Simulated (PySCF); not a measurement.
Two probes of the same atoms: core binding energy and nuclear shielding

Compound: C₄H₇N.
Numbering: `[CH3:1][C:2]1=[N:3][C@H:4]1[CH3:5]`

Binding energies: delta-SCF UKS SCAN, pcX-2 on the ionised atom, pcseg-1 elsewhere, spin-free X2C (PySCF 2.14.0). Shieldings: GIAO B3LYP/pcSseg-2, non-relativistic, same geometry.

| atom | C 1s (eV) |
| --- | --- |
| C1 | 291.61 |
| C2 | 291.94 |
| C4 | 291.34 |
| C5 | 290.68 |

**Question.** What are the absolute isotropic shieldings of these atoms?

**Answer.** 
| atom | environment | C 1s (eV) | isotropic shielding (ppm) |
| --- | --- | --- | --- |
| C5 | methyl carbon | 290.68 | 156.6 |
| C4 | sp3 carbon bound to nitrogen | 291.34 | 146.4 |
| C1 | methyl carbon | 291.61 | 163.5 |
| C2 | C=N carbon | 291.94 | -9.0 |

**Question.** Among the listed atoms, is the one with the highest binding energy also the least shielded?

**Answer.** Yes: C2 has both (291.94 eV, -9.0 ppm).

By binding energy: C5 < C4 < C1 < C2. By shielding: C2 < C4 < C5 < C1.

Spin contamination (⟨S²⟩ against 0.75 for a pure doublet) is marked for C 1s of C2 (0.90), which makes this value less certain. Geometry: PBE0-D3(BJ)/def2-SVP; no solvent, vibrations or thermal averaging.

Run times: of two timed runs behind this (inputs of 12 atoms), the shorter took 26 s of wall time and the longer 34 s, on one thread (processor not recorded). Among them: B3LYP/pcSseg-2 NMR shielding, 26 s.
